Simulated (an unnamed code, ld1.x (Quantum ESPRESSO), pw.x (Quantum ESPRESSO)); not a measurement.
**Equation-of-state test of one PAW potential (samarium)**

Sm (Z = 62), PAW, made with ld1.x (Quantum ESPRESSO) 7.5 (LDA (PW92), scalar-relativistic). Core [Kr] 4d10, reference 4f6 5s2 5p6 5d0 6s1.75 6p0 (charge +0.25). Waves: 5s (bound): rcut 1.80, rcutus 2.05 bohr; 6s (bound): rcut 1.80, rcutus 2.05 bohr; 5p (bound): rcut 2.45, rcutus 3.10 bohr; 6p (bound, empty): rcut 2.45, rcutus 3.10 bohr; 5d (bound, empty): rcut 0.90, rcutus 1.00 bohr; 5d channel at 1.95 Ry: rcut 0.90, rcutus 1.00 bohr; 4f (bound): rcut 1.30, rcutus 1.65 bohr; 4f channel at 2.3 Ry: rcut 1.30, rcutus 1.65 bohr. Local part: all-electron potential smoothed inside 2.45 bohr (lloc = -2). Core correction: Bessel-smoothed model core, default radius (core density twice the valence density). Augmentation charge: BG, radius 0.95 bohr.

Crystal test: bcc Sm in pw.x 7.5, no spin, 14³ k-points, Fermi–Dirac smearing 0.01 Ry, cutoffs 100/900 Ry. The lattice is a test structure that the element need not adopt, and mesh and smearing are coarse. Spin polarisation and strong correlation are left out, which matters for this element.

pw.x input:

```
&control
  calculation='scf', prefix='x', pseudo_dir='./', outdir='./tmp', tstress=.true., disk_io='none'
/
&system
  ibrav=0, nat=1, ntyp=1, ecutwfc=100, ecutrho=900, nbnd=16,
  occupations='smearing', smearing='fd', degauss=0.01
/
&electrons
  conv_thr=1e-09, mixing_beta=0.4, electron_maxstep=70
/
ATOMIC_SPECIES
Sm 1.0 Sm.UPF
CELL_PARAMETERS angstrom
  -1.62732999 1.62732999 1.62732999
  1.62732999 -1.62732999 1.62732999
  1.62732999 1.62732999 -1.62732999
ATOMIC_POSITIONS crystal
Sm 0.0000 0.0000 0.0000
K_POINTS automatic
14 14 14 0 0 0
```

```bash
pw.x < Sm.scf.in > Sm.scf.out
```

Question: How does the run end?

Answer: Failed (c_bands: too many bands are not converged). The largest radius (3.10 bohr) exceeds half the bond length (2.66 bohr), so the spheres overlap, which is one possible source of error among others. Atomic configuration tests: test run stopped at test 4 of 9 (negative rho). The log shows:

```
Message from routine setup:
     using ibrav=0 with symmetry is DISCOURAGED, use correct ibrav instead
     lattice parameter (alat)  =       5.3264  a.u.
     unit-cell volume          =     116.3278 (a.u.)^3
     number of electrons       =        16.00
     number of Kohn-Sham states=           16
     kinetic-energy cutoff     =     100.0000  Ry
     charge density cutoff     =     900.0000  Ry
     scf convergence threshold =      1.0E-09
     Exchange-correlation= SLA  PW   NOGX NOGC
     number of k points=   104  Fermi-Dirac smearing, width (Ry)=  0.0100
     iteration #  1     ecut=   100.00 Ry     beta= 0.40
     c_bands:  4 eigenvalues not converged
     c_bands:  3 eigenvalues not converged
     c_bands:  3 eigenvalues not converged
     c_bands:  4 eigenvalues not converged
     [... 100 repeated lines left out ...]
     negative rho (up, down):  9.608E+03 0.000E+00
     total energy              =-6070537.33000200 Ry
     estimated scf accuracy    < 3283640.94739884 Ry
     iteration #  2     ecut=   100.00 Ry     beta= 0.40
     Error in routine c_bands (1):
     too many bands are not converged
```
